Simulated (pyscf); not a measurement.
**Concerted two-bond exchange: HP=PH + SiH₂ [singlet] → P≡P + SiH₄**

Gas phase, singlet surface, charge 0. Bonds broken: P1–H3, P2–H4. Bonds formed: H3–Si5, H4–Si5. PySCF, gas phase, ωB97X-D3(BJ)/def2-SVP geometries. MP2 and CC: frozen core, UHF for open shells. ΔMP2 is the change of the MP2 total energy from the triple- to the quadruple-zeta basis.

Transition state (Å):

```xyz
7

P      1.6384    -0.3589    -0.9530
P     -0.0623    -1.2907    -1.2401
H      0.9434     0.9675    -0.2277
H     -0.8956    -0.2070    -0.4661
Si    -0.3298     1.1554     0.8808
H     -0.1987     2.3946     1.7577
H      0.0414     0.1035     1.9019
```

One imaginary mode, 665i cm⁻¹; descent along it reached the two sides named, in the forms told below.

| bond | change | reactant side (Å) | saddle | product side |
|---|---|---|---|---|
| P1–H3 | breaks | 1.525 | 1.664 | 3.4 |
| P2–H4 | breaks | 1.430 | 1.571 | 3.3 |
| H3–Si5 | forms | 1.749 | 1.699 | 1.490 |
| H4–Si5 | forms | 3.4 | 1.998 | 1.491 |

The separated HP=PH is the trans form, while the saddle holds its two P–H bonds cis. Turning trans into cis is a further step with its own barrier, not computed here, so the barriers below are heights of this saddle only.

Electronic energies relative to the separated reactants (eV):

```tsv
level	barrier	reaction energy	reverse barrier
ωB97X-D3(BJ)/def2-TZVP	0.01	-2.15	2.16
PBE/def2-TZVP	-0.46	-2.09	1.63
r²SCAN/def2-TZVP	-0.43	-2.29	1.86
B3LYP-D3(BJ)/def2-TZVP	-0.17	-2.12	1.95
PBE0-D3(BJ)/def2-TZVP	-0.31	-2.11	1.79
M06-2X/def2-TZVP	0.04	-2.17	2.21
ωB97M-D3(BJ)/def2-TZVP	0.14	-2.10	2.24
HF/def2-TZVP	1.13	-2.19	3.32
MP2/def2-QZVPP	-0.25	-2.55	2.30
CCSD/def2-TZVPP	0.32	-2.18	2.50
CCSD(T)/def2-TZVPP	0.06	-2.25	2.31
CCSD(T)/def2-TZVPP + ΔMP2(QZVPP)	0.03	-2.26	2.29
```

With CCSD(T)/def2-TZVPP + ΔMP2(QZVPP) energies and thermal terms (ideal gas, 1 atm, RRHO with modes under 100 cm⁻¹ raised to 100, one conformer, R ln 2 for chiral ones without a mode under 150 cm⁻¹), in eV:

| T (K) | ΔH‡ | ΔG‡ | ΔH | ΔG |
|---|---|---|---|---|
| 298 | -0.02 | 0.44 | -2.19 | -2.09 |
| 600 | -0.01 | 0.89 | -2.20 | -1.98 |
| 900 | 0.03 | 1.34 | -2.20 | -1.87 |
| 1200 | 0.07 | 1.77 | -2.19 | -1.76 |

On the reactant side the descent ends in an adduct with a H–Si contact, 0.37 eV under the separated species and 0.38 eV under the saddle at ωB97X-D3(BJ)/def2-TZVP. At B3LYP-D3(BJ), PBE0-D3(BJ), MP2 the saddle lies under the separated reactants, which points to a path from their complex (located at ωB97X-D3(BJ) alone). At PBE, r²SCAN it lies lower still. All these are single points on the ωB97X-D3(BJ) saddle; another level's own saddle was not sought and may differ in place and height. What is counted as formed (H–Si) is already present as a longer contact in the reactant adduct; forming that adduct is a step of its own. One saddle was located; it need not be the lowest between these sides. The CCSD(T) − MP2 part came from the unnamed code, without density fitting, on the same reference.
